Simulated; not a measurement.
Consider the formal exchange of groups at a C–F bond: `C=C(C)F` + acetaldehyde → `C=C(C)C(C)=O` + H–F.

Gas-phase electronic energies from the program, PBE0-D4/def2-TZVP geometries. CBS: MP2 limit from def2 TZ/QZ plus the TZ coupled-cluster correction, frozen cores. This one scheme is used for every species. Functionals use def2-TZVPP. B3LYP here is the variant with VWN-RPA as its local correlation; programs differ in this. One conformer a species, not always the lowest.

(1) Is it downhill or uphill in electronic energy at CCSD(T)/CBS, and by how much? (Best estimate.)

(2) What do these levels give: PBE-D4, B3LYP-D4, ωB97X-V, PBE0, SCS-MP2/def2-QZVPP, CCSD/CBS(def2)? (Estimate.)

Largest T1 diagnostic among the species: 0.014.

## Answers

(1) The calculation gave: Downhill: ΔE = -0.72 eV.

(2) Computed: PBE-D4 -0.55, B3LYP-D4 -0.54, ωB97X-V -0.52, PBE0 -0.52, SCS-MP2/def2-QZVPP -0.71, CCSD/CBS(def2) -0.67 eV.

In def2-TZVPP, CCSD(T) changes the Hartree–Fock value by −0.31 eV (the triples alone add −0.05 eV) and MP2 changes it by −0.43 eV. From PBE to PBE0 (25 % exact exchange), in def2-TZVPP and without D4, ΔE moves by −0.06 eV.

Wall times of runs on species here (2 to 14 atoms): CCSD(T)/def2-QZVPP single point, 0.75 s on 2 threads; MP2/def2-QZVPP single point (2 runs), 9.5 to 46 s each on 4 threads. The processor was Arm Neoverse V1 (where recorded). Some hosts were shared with other jobs. The program was a development build.
